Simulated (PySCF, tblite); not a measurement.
# C2H6S2: changes of charge, electronic excitations, EPR parameters, part 3 of 4

tblite 0.8.0 and PySCF 2.14.0. Atoms count from 0. The steps go on from the part before.

## 20. EPR parameters (C2H6S2+ (doublet), SCC[SH+]): UKS B3LYP, pcH-1 on C H S

Job settings and geometry (Å):

```
{"job": {"kind": "epr", "basis": "pcH-1"}, "charge": 1, "multiplicity": 2}
S      1.829258    -0.718667     0.954711
C      0.486736    -0.599130    -0.210334
C     -0.479267     0.602588     0.168622
S     -1.822691     0.720856    -0.995577
H      2.633126     0.232993     0.416226
H     -0.061841    -1.549370    -0.149924
H      0.868056    -0.463405    -1.230769
H     -0.859822     0.467712     1.189436
H      0.069304     1.552766     0.107008
H     -2.627581    -0.227817    -0.453389
```

With the program's defaults for keys left out, this is: UKS B3LYP, pcH-1 on C H S, non-relativistic, mean-field spin-orbit, GIAO.

What it wrote:

```text
UKS, coarse grid
  cycle   1  E = -875.88945353  |g| = 2.02e-01
  cycle   2  E = -875.89885218  |g| = 8.53e-02
  cycle   3  E = -875.90136435  |g| = 1.59e-02
  cycle   4  E = -875.90146320  |g| = 7.11e-03
  cycle   5  E = -875.90148673  |g| = 3.47e-03
  cycle   6  E = -875.90148740  |g| = 2.71e-03
  cycle   7  E = -875.90149345  |g| = 1.19e-03
  cycle   8  E = -875.90149492  |g| = 1.89e-04
UKS, final grid
  cycle   1  E = -875.90148796  |g| = 2.78e-04
  cycle   2  E = -875.90148728  |g| = 9.71e-04
  cycle   3  E = -875.90148799  |g| = 1.66e-04
  cycle   4  E = -875.90148801  |g| = 2.90e-05
  cycle   5  E = -875.90148801  |g| = 9.60e-06
E = -875.90148801 Eh   <S^2> = 0.7541 (exact 0.7500)
g shifts (ppm)      1          2          3
  rmc          -238       -238       -238
  gc             -3         55         53
  oz_so          57      12104      29505
  total        -184      11921      29320
hyperfine (MHz)  atom isotope    a_iso     a_fc   dipolar eigenvalues
    0   33S      15.85      15.47    -47.41    -44.97     92.38
    1   13C       6.10       5.72     -8.27     -7.04     15.31
    2   13C       6.09       5.71     -8.26     -7.04     15.30
    3   33S      15.85      15.47    -47.40    -44.97     92.37
    4    1H     -21.17     -21.33    -10.50     -0.38     10.88
    5    1H       4.00       3.94     -4.26      1.16      3.10
    6    1H      18.21      18.18     -4.45      1.36      3.09
    7    1H      18.01      17.98     -4.45      1.37      3.08
    8    1H       4.14       4.07     -4.25      1.15      3.10
    9    1H     -21.17     -21.33    -10.50     -0.38     10.88
```

It took 29 s on 1 thread of Intel Xeon Platinum 8375C at 2.90GHz, shared host.

Principal g values 2.00214, 2.01424, 2.03164; g(iso) = 2.01600, against 2.00232 for a free electron.

Mean a(iso) over the nuclei that a row names, and the largest dipolar term of the row (other rows stand at the frozen geometry):

```tsv
nuclei	isotope	a(iso) (MHz)	a(iso) (G, at g = 2.0023)	largest dipolar term (MHz)
H4, H9	1H	-21.2	-7.6	10.9
S0, S3	33S	15.8	5.7	92.4
H5, H6, H7, H8	1H	11.1	4.0	-4.5
C1, C2	13C	6.1	2.2	15.3
```

Mulliken spin populations:

```tsv
atom	value (e)
S0	0.48
C1	0.02
C2	0.02
S3	0.48
H4	-0.01
H5	0.00
H6	0.01
H7	0.01
H8	0.00
H9	-0.01
```

In first order the couplings over 0.8 MHz of 1H give 15 distinct lines over 31.0 G, if the averaged nuclei exchange fast.

## 21. Spectra of the species

Job settings and geometry (Å):

```
{"job": {"kind": "rx", "dirs": [1, -1], "geom": {"xc": "PBE0", "basis": "ma-def2-SVP", "d3": "d3bj", "grid": 1}, "hess": 1, "level": {"xc": "wB97X", "basis": "ma-def2-TZVP", "d3": "d3bj", "solvents": ["acetonitrile"]}, "spectra": true}, "charge": 0, "multiplicity": 1}
S      1.872053    -0.978244     0.708797
C      0.378746    -0.609151    -0.265117
C     -0.374729     0.610453     0.232010
S     -1.868552     0.979088    -0.741311
H      2.580948     0.110027     0.337827
H     -0.242439    -1.513254    -0.171039
H      0.637367    -0.507177    -1.329224
H     -0.632929     0.508828     1.296250
H      0.246365     1.514577     0.137457
H     -2.579599    -0.105770    -0.364548
```

What it wrote:

```text
uv SCCS +0: TDDFT B3LYP/def2-SVPD, vertical, gas phase, core orbitals frozen in the response
epr SCC[SH+] +1: UKS B3LYP, pcH-1 on C H S, non-relativistic, mean-field spin-orbit, GIAO
```

Run time: 39 s. Hardware: 1 thread of Intel Xeon Platinum 8375C at 2.90GHz, shared host.

This step only lists the spectra that were run on the species above.

## 22. Single point (C₂H₆S₂): HSE06/def2-SVPD

Geometry: PBE0-D3(BJ)/ma-def2-SVP.

Job settings and geometry (Å):

```
{"job": {"kind": "sp", "xc": "HSE06", "basis": "def2-SVPD", "grid": 2, "scf": {"level_shift": 0.3, "max_cycle": 100}}, "charge": 0, "multiplicity": 1}
S      1.872053    -0.978244     0.708797
C      0.378746    -0.609151    -0.265117
C     -0.374729     0.610453     0.232010
S     -1.868552     0.979088    -0.741311
H      2.580948     0.110027     0.337827
H     -0.242439    -1.513254    -0.171039
H      0.637367    -0.507177    -1.329224
H     -0.632929     0.508828     1.296250
H      0.246365     1.514577     0.137457
H     -2.579599    -0.105770    -0.364548
```

What it wrote:

```text
final grid: 78144 points
cycle   1  E = -875.5292005768  dE =  2.028e-01  |g| = 3.483e-01  |ddm| = 3.456e+00
cycle   2  E = -875.5651520229  dE = -3.595e-02  |g| = 2.123e-01  |ddm| = 8.940e-01
cycle   3  E = -875.5762373828  dE = -1.109e-02  |g| = 5.067e-02  |ddm| = 3.215e-01
cycle   4  E = -875.5771209742  dE = -8.836e-04  |g| = 1.693e-02  |ddm| = 1.245e-01
cycle   5  E = -875.5772265452  dE = -1.056e-04  |g| = 4.094e-03  |ddm| = 4.132e-02
cycle   6  E = -875.5772369421  dE = -1.040e-05  |g| = 1.459e-03  |ddm| = 1.367e-02
cycle   7  E = -875.5772389078  dE = -1.966e-06  |g| = 6.442e-04  |ddm| = 6.250e-03
cycle   8  E = -875.5772393255  dE = -4.177e-07  |g| = 2.989e-04  |ddm| = 3.177e-03
cycle   9  E = -875.5772394119  dE = -8.644e-08  |g| = 1.382e-04  |ddm| = 1.644e-03
cycle  10  E = -875.5772394352  dE = -2.323e-08  |g| = 6.664e-05  |ddm| = 8.225e-04
cycle  11  E = -875.5772394409  dE = -5.713e-09  |g| = 3.344e-05  |ddm| = 3.977e-04
level shift removed, Fock matrix diagonalised once more
converged SCF energy = -875.5772394409
```

It took 12 s on 1 thread of Intel Xeon Platinum 8375C at 2.90GHz, shared host.

## 23. Single point (C₂H₆S₂+ (doublet)): HSE06/def2-SVPD

Geometry: PBE0-D3(BJ)/ma-def2-SVP, that of another charge or spin state.

The job, as its differences from that of step 22:

```diff
@@ -1,2 +1,2 @@
-{"job": {"kind": "sp", "xc": "HSE06", "basis": "def2-SVPD", "grid": 2, "scf": {"level_shift": 0.3, "max_cycle": 100}}, "charge": 0, "multiplicity": 1}
+{"job": {"kind": "sp", "xc": "HSE06", "basis": "def2-SVPD", "grid": 2, "scf": {"level_shift": 0.3, "max_cycle": 100}}, "charge": 1, "multiplicity": 2}
 S      1.872053    -0.978244     0.708797
```

What it wrote:

```text
final grid: 78144 points
cycle   1  E = -875.1662484980  dE =  5.658e-01  |g| = 3.203e-01  |ddm| = 2.456e+00
cycle   2  E = -875.2187064912  dE = -5.246e-02  |g| = 2.364e-01  |ddm| = 8.217e-01
cycle   3  E = -875.2455807060  dE = -2.687e-02  |g| = 6.264e-02  |ddm| = 3.030e-01
cycle   4  E = -875.2482749826  dE = -2.694e-03  |g| = 2.289e-02  |ddm| = 1.470e-01
cycle   5  E = -875.2487835910  dE = -5.086e-04  |g| = 7.613e-03  |ddm| = 5.358e-02
cycle   6  E = -875.2489163933  dE = -1.328e-04  |g| = 4.015e-03  |ddm| = 2.352e-02
cycle   7  E = -875.2489673720  dE = -5.098e-05  |g| = 2.341e-03  |ddm| = 1.297e-02
cycle   8  E = -875.2489867333  dE = -1.936e-05  |g| = 1.473e-03  |ddm| = 6.969e-03
cycle   9  E = -875.2489946346  dE = -7.901e-06  |g| = 1.038e-03  |ddm| = 4.493e-03
cycle  10  E = -875.2489980116  dE = -3.377e-06  |g| = 6.793e-04  |ddm| = 2.776e-03
cycle  11  E = -875.2489994508  dE = -1.439e-06  |g| = 4.446e-04  |ddm| = 1.734e-03
cycle  12  E = -875.2490000744  dE = -6.236e-07  |g| = 3.089e-04  |ddm| = 1.176e-03
cycle  13  E = -875.2490003602  dE = -2.858e-07  |g| = 2.077e-04  |ddm| = 8.072e-04
cycle  14  E = -875.2490005110  dE = -1.508e-07  |g| = 1.491e-04  |ddm| = 5.704e-04
cycle  15  E = -875.2490005898  dE = -7.881e-08  |g| = 1.087e-04  |ddm| = 4.318e-04
cycle  16  E = -875.2490006143  dE = -2.452e-08  |g| = 7.800e-05  |ddm| = 3.131e-04
cycle  17  E = -875.2490006361  dE = -2.181e-08  |g| = 5.837e-05  |ddm| = 2.329e-04
cycle  18  E = -875.2490006477  dE = -1.164e-08  |g| = 4.294e-05  |ddm| = 1.736e-04
cycle  19  E = -875.2490006537  dE = -6.000e-09  |g| = 3.078e-05  |ddm| = 1.224e-04
level shift removed, Fock matrix diagonalised once more
converged SCF energy = -875.2490006537
```

Wall time 27 s (1 thread of Intel Xeon Platinum 8375C at 2.90GHz, shared host).

## 24. Single point (C2H6S2): HSE06/def2-SVPD

Geometry: PBE0-D3(BJ)/ma-def2-SVP, that of another charge or spin state.

Job settings and geometry (Å):

```
{"job": {"kind": "sp", "xc": "HSE06", "basis": "def2-SVPD", "grid": 2, "scf": {"level_shift": 0.3, "max_cycle": 100}}, "charge": 0, "multiplicity": 1}
S      1.829258    -0.718667     0.954711
C      0.486736    -0.599130    -0.210334
C     -0.479267     0.602588     0.168622
S     -1.822691     0.720856    -0.995577
H      2.633126     0.232993     0.416226
H     -0.061841    -1.549370    -0.149924
H      0.868056    -0.463405    -1.230769
H     -0.859822     0.467712     1.189436
H      0.069304     1.552766     0.107008
H     -2.627581    -0.227817    -0.453389
```

What it wrote:

```text
final grid: 78144 points
cycle   1  E = -875.5257796594  dE =  2.119e-01  |g| = 3.419e-01  |ddm| = 3.434e+00
cycle   2  E = -875.5622748911  dE = -3.650e-02  |g| = 1.952e-01  |ddm| = 8.572e-01
cycle   3  E = -875.5717164456  dE = -9.442e-03  |g| = 4.586e-02  |ddm| = 3.030e-01
cycle   4  E = -875.5724586253  dE = -7.422e-04  |g| = 1.570e-02  |ddm| = 1.122e-01
cycle   5  E = -875.5725523208  dE = -9.370e-05  |g| = 3.810e-03  |ddm| = 3.932e-02
cycle   6  E = -875.5725620816  dE = -9.761e-06  |g| = 1.409e-03  |ddm| = 1.395e-02
cycle   7  E = -875.5725640452  dE = -1.964e-06  |g| = 6.277e-04  |ddm| = 6.463e-03
cycle   8  E = -875.5725644624  dE = -4.171e-07  |g| = 2.921e-04  |ddm| = 3.294e-03
cycle   9  E = -875.5725645445  dE = -8.216e-08  |g| = 1.366e-04  |ddm| = 1.701e-03
cycle  10  E = -875.5725645963  dE = -5.174e-08  |g| = 6.561e-05  |ddm| = 8.447e-04
cycle  11  E = -875.5725646018  dE = -5.538e-09  |g| = 3.285e-05  |ddm| = 4.068e-04
level shift removed, Fock matrix diagonalised once more
converged SCF energy = -875.5725646018
```

Wall time 11 s (1 thread of Intel Xeon Platinum 8375C at 2.90GHz, shared host).

## 25. Single point (C₂H₆S₂+ (doublet), SCC[SH+]): HSE06/def2-SVPD

Geometry: PBE0-D3(BJ)/ma-def2-SVP.

The job, as its differences from that of step 24:

```diff
@@ -1,2 +1,2 @@
-{"job": {"kind": "sp", "xc": "HSE06", "basis": "def2-SVPD", "grid": 2, "scf": {"level_shift": 0.3, "max_cycle": 100}}, "charge": 0, "multiplicity": 1}
+{"job": {"kind": "sp", "xc": "HSE06", "basis": "def2-SVPD", "grid": 2, "scf": {"level_shift": 0.3, "max_cycle": 100}}, "charge": 1, "multiplicity": 2}
 S      1.829258    -0.718667     0.954711
```

What it wrote:

```text
final grid: 78144 points
cycle   1  E = -875.1667473681  dE =  5.710e-01  |g| = 3.290e-01  |ddm| = 2.435e+00
cycle   2  E = -875.2199994451  dE = -5.325e-02  |g| = 2.463e-01  |ddm| = 8.205e-01
cycle   3  E = -875.2486206460  dE = -2.862e-02  |g| = 6.678e-02  |ddm| = 3.071e-01
cycle   4  E = -875.2515136678  dE = -2.893e-03  |g| = 2.414e-02  |ddm| = 1.428e-01
cycle   5  E = -875.2520243949  dE = -5.107e-04  |g| = 7.715e-03  |ddm| = 5.430e-02
cycle   6  E = -875.2521425964  dE = -1.182e-04  |g| = 3.795e-03  |ddm| = 2.366e-02
cycle   7  E = -875.2521839309  dE = -4.133e-05  |g| = 2.050e-03  |ddm| = 1.239e-02
cycle   8  E = -875.2521980594  dE = -1.413e-05  |g| = 1.231e-03  |ddm| = 6.255e-03
cycle   9  E = -875.2522032242  dE = -5.165e-06  |g| = 8.169e-04  |ddm| = 3.655e-03
cycle  10  E = -875.2522051353  dE = -1.911e-06  |g| = 5.131e-04  |ddm| = 2.053e-03
cycle  11  E = -875.2522058358  dE = -7.005e-07  |g| = 3.242e-04  |ddm| = 1.124e-03
cycle  12  E = -875.2522060872  dE = -2.514e-07  |g| = 2.020e-04  |ddm| = 6.705e-04
cycle  13  E = -875.2522061781  dE = -9.088e-08  |g| = 1.179e-04  |ddm| = 4.043e-04
cycle  14  E = -875.2522062095  dE = -3.143e-08  |g| = 7.411e-05  |ddm| = 2.353e-04
cycle  15  E = -875.2522062221  dE = -1.258e-08  |g| = 4.673e-05  |ddm| = 1.471e-04
cycle  16  E = -875.2522062252  dE = -3.127e-09  |g| = 2.890e-05  |ddm| = 9.011e-05
level shift removed, Fock matrix diagonalised once more
converged SCF energy = -875.2522062252
```

It took 23 s on 1 thread of Intel Xeon Platinum 8375C at 2.90GHz, shared host.

## 26. Single point (C₂H₆S₂− (doublet)): HSE06/def2-SVPD

Geometry: PBE0-D3(BJ)/ma-def2-SVP, that of another charge or spin state.

Job settings and geometry (Å):

```
{"job": {"kind": "sp", "xc": "HSE06", "basis": "def2-SVPD", "grid": 2, "scf": {"level_shift": 0.3, "max_cycle": 100}}, "charge": -1, "multiplicity": 2}
S      1.872053    -0.978244     0.708797
C      0.378746    -0.609151    -0.265117
C     -0.374729     0.610453     0.232010
S     -1.868552     0.979088    -0.741311
H      2.580948     0.110027     0.337827
H     -0.242439    -1.513254    -0.171039
H      0.637367    -0.507177    -1.329224
H     -0.632929     0.508828     1.296250
H      0.246365     1.514577     0.137457
H     -2.579599    -0.105770    -0.364548
```

What it wrote:

```text
final grid: 78144 points
cycle   1  E = -875.4279936072  dE =  3.040e-01  |g| = 2.752e-01  |ddm| = 3.240e+00
cycle   2  E = -875.4938795353  dE = -6.589e-02  |g| = 1.369e-01  |ddm| = 1.184e+00
cycle   3  E = -875.5081792043  dE = -1.430e-02  |g| = 5.455e-02  |ddm| = 7.966e-01
cycle   4  E = -875.5137592637  dE = -5.580e-03  |g| = 2.975e-02  |ddm| = 7.589e-01
cycle   5  E = -875.5171664378  dE = -3.407e-03  |g| = 2.315e-02  |ddm| = 7.861e-01
cycle   6  E = -875.5196865947  dE = -2.520e-03  |g| = 1.905e-02  |ddm| = 7.574e-01
cycle   7  E = -875.5217442052  dE = -2.058e-03  |g| = 1.677e-02  |ddm| = 7.684e-01
cycle   8  E = -875.5232973042  dE = -1.553e-03  |g| = 1.466e-02  |ddm| = 6.185e-01
cycle   9  E = -875.5244995871  dE = -1.202e-03  |g| = 1.648e-02  |ddm| = 5.190e-01
cycle  10  E = -875.5255326854  dE = -1.033e-03  |g| = 1.448e-02  |ddm| = 3.743e-01
[... 80 cycles left out ...]
cycle  91  E = -875.5328035167  dE = -2.713e-08  |g| = 9.915e-05  |ddm| = 1.938e-03
cycle  92  E = -875.5328035456  dE = -2.890e-08  |g| = 1.125e-04  |ddm| = 1.901e-03
cycle  93  E = -875.5328035728  dE = -2.722e-08  |g| = 1.211e-04  |ddm| = 1.954e-03
cycle  94  E = -875.5328035960  dE = -2.326e-08  |g| = 1.382e-04  |ddm| = 1.767e-03
cycle  95  E = -875.5328036167  dE = -2.065e-08  |g| = 1.572e-04  |ddm| = 1.632e-03
cycle  96  E = -875.5328036289  dE = -1.215e-08  |g| = 1.707e-04  |ddm| = 1.632e-03
cycle  97  E = -875.5328036500  dE = -2.112e-08  |g| = 1.843e-04  |ddm| = 1.565e-03
cycle  98  E = -875.5328036597  dE = -9.720e-09  |g| = 2.151e-04  |ddm| = 1.262e-03
cycle  99  E = -875.5328036695  dE = -9.851e-09  |g| = 2.389e-04  |ddm| = 1.192e-03
cycle 100  E = -875.5328036793  dE = -9.781e-09  |g| = 2.560e-04  |ddm| = 1.131e-03
SCF not converged, last energy = -875.5328036793
```

It took 2.2 min on 1 thread of Intel Xeon Platinum 8375C at 2.90GHz, shared host.

Diagnosis: After 100 cycles the gradient is still 2.6e-04. Numbers printed on the way are no properties of the molecule.

## 27. Single point (C2H6S2): BLYP-D3(BJ)/ma-def2-TZVP

Geometry: PBE0-D3(BJ)/ma-def2-SVP.

The job, as its differences from that of step 26:

```diff
@@ -1,2 +1,2 @@
-{"job": {"kind": "sp", "xc": "HSE06", "basis": "def2-SVPD", "grid": 2, "scf": {"level_shift": 0.3, "max_cycle": 100}}, "charge": -1, "multiplicity": 2}
+{"job": {"kind": "sp", "xc": "BLYP", "basis": "ma-def2-TZVP", "d3": "d3bj", "grid": 2}, "charge": 0, "multiplicity": 1}
 S      1.872053    -0.978244     0.708797
```

What it wrote:

```text
coarse grid: 9144 points
cycle   1  E = -876.1879731175  dE =  1.452e-01  |g| = 3.715e-01  |ddm| = 2.338e+00
cycle   2  E = -876.1344054296  dE =  5.357e-02  |g| = 5.772e-01  |ddm| = 1.842e+00
cycle   3  E = -876.2252154487  dE = -9.081e-02  |g| = 1.128e-01  |ddm| = 1.129e+00
cycle   4  E = -876.2284620121  dE = -3.247e-03  |g| = 4.819e-02  |ddm| = 1.962e-01
cycle   5  E = -876.2289803453  dE = -5.183e-04  |g| = 7.070e-03  |ddm| = 8.126e-02
cycle   6  E = -876.2289918233  dE = -1.148e-05  |g| = 2.231e-03  |ddm| = 3.022e-02
cycle   7  E = -876.2289933349  dE = -1.512e-06  |g| = 3.501e-04  |ddm| = 1.030e-02
final grid: 78144 points
cycle   8  E = -876.2211901257  dE = -3.762e-05  |g| = 7.272e-03  |ddm| = 7.965e-02
cycle   9  E = -876.2211568114  dE =  3.331e-05  |g| = 1.334e-02  |ddm| = 1.917e-02
cycle  10  E = -876.2212007414  dE = -4.393e-05  |g| = 1.473e-03  |ddm| = 1.342e-02
cycle  11  E = -876.2212013957  dE = -6.543e-07  |g| = 3.021e-04  |ddm| = 2.914e-03
cycle  12  E = -876.2212014229  dE = -2.716e-08  |g| = 6.597e-05  |ddm| = 1.413e-03
cycle  13  E = -876.2212014242  dE = -1.269e-09  |g| = 1.744e-05  |ddm| = 3.264e-04
converged SCF energy = -876.2212014242
```

Wall time 17 s (1 thread of Intel Xeon Platinum 8375C at 2.90GHz, shared host).

## 28. Single point (C₂H₆S₂+ (doublet)): BLYP-D3(BJ)/ma-def2-TZVP

Geometry: PBE0-D3(BJ)/ma-def2-SVP, that of another charge or spin state.

The job, as its differences from that of step 27:

```diff
@@ -1,2 +1,2 @@
-{"job": {"kind": "sp", "xc": "BLYP", "basis": "ma-def2-TZVP", "d3": "d3bj", "grid": 2}, "charge": 0, "multiplicity": 1}
+{"job": {"kind": "sp", "xc": "BLYP", "basis": "ma-def2-TZVP", "d3": "d3bj", "grid": 2}, "charge": 1, "multiplicity": 2}
 S      1.872053    -0.978244     0.708797
```

What it wrote:

```text
final grid: 78144 points
cycle   1  E = -875.9128996004  dE =  3.012e-06  |g| = 1.724e-03  |ddm| = 3.410e-03
cycle   2  E = -875.9102208561  dE =  2.679e-03  |g| = 5.119e-02  |ddm| = 1.021e-01
cycle   3  E = -875.9129025905  dE = -2.682e-03  |g| = 1.599e-04  |ddm| = 9.912e-02
cycle   4  E = -875.9129026100  dE = -1.952e-08  |g| = 8.067e-05  |ddm| = 1.816e-04
cycle   5  E = -875.9129026152  dE = -5.133e-09  |g| = 2.040e-05  |ddm| = 9.991e-05
converged SCF energy = -875.9129026152
```

Run time: 56 s. Hardware: 1 thread of Intel Xeon Platinum 8375C at 2.90GHz, shared host.

(Part 3 of 4 ends here.)
